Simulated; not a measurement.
in.yaml

```yaml
crystal:
  periodic: [false, false, false]
  atoms:
    - {symbol: Br, position_ang: [0.000000, 0.011131, 0.226374]}
    - {symbol: Be, position_ang: [0.000000, -0.239372, -1.841083]}
    - {symbol: H, position_ang: [0.000000, 1.257889, -1.484206]}
basis:
  gaussian: {orbitals: cc-pVDZ}
magnetization: {spin_polarized: false, initial_magnetization: 4}
correlation: {method: sc_nevpt2, electrons: outside_noble_gas, active_space: {window: {electrons: 6, orbitals: 6}, places: [1, 2]}}
scf: {omitted_lower_state_checks: [cluster_reference]}
```

```sh
$ dft run in.yaml --threads 1 --pin off --events-out ev --progress --plain --max-ram 2393MiB
```

(1) One thing in this input was set wrong on purpose, beside settings that are merely unusual. What is the gravest fault, and what does the program do?

## Answers

(1) Two definitions of the active space. How the run ends: refused.
```
Error: invalid value for `correlation.active_space`: name one of window, places and ras
```

The calculation behind this (3 atoms in its input) lasted 0.03 s of wall time on one thread of AMD EPYC 7B13. The host was shared with other jobs. The program was a development build.
